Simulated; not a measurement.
Reaction (substitution at a C–C bond): `CC/C=C(/O)F` + NH₃ → `N/C=C(\O)F` + `CC`

Computed with an electronic-structure code on PBE0-D4/def2-TZVP structures; ΔE is electronic, products minus reactants. CCSD(T)/CBS is the MP2 limit (def2-TZVPP, def2-QZVPP) plus CCSD(T) − MP2 in def2-TZVPP, frozen cores. This one scheme is used for every species. Double bonds are as drawn, so ΔE can hold a change between cis and trans. DFT in def2-TZVPP. One conformer a species, not always the lowest.

```csv
level,ΔE (kcal/mol)
ωB97X-V,7.5
B2PLYP,7.3
PBE,5.8
SCS-MP2/def2-TZVPP,8.9
```

Task: What does CCSD(T)/CBS give? (Estimate.)

Result: Computed: +9.0 kcal/mol. The listed levels differ from it by -1.5, -1.7, -3.2, -0.1 kcal/mol.

Largest T1 diagnostic among the species: 0.012.

From PBE to PBE0 (25 % exact exchange), in def2-TZVPP and without D4, ΔE moves by +0.7 kcal/mol. The D4 term adds +0.8 kcal/mol with B3LYP and +0.5 kcal/mol with PBE0; it sums over pairs of atoms, weighted by their polarisabilities, and B3LYP, whose exchange is more repulsive, gets the larger term.

B3LYP here is the variant with VWN-RPA as its local correlation; programs differ in this.

CCSD(T)/CBS has its own doubt, a few kJ/mol and more with outer-core shells, so smaller differences from it don't rank the levels.

Wall times of runs on species here (4 to 13 atoms): PBE0-D4/def2-TZVPP single point (4 runs), 0.46 to 3.2 s each on 2 to 4 threads; CCSD(T)/def2-QZVPP single point (2 runs), 10 s to 4.8 min each on 2 threads. They ran on AMD EPYC 7R13 or Arm Neoverse V1 (where recorded). Some hosts were shared with other jobs. The program was a development build.
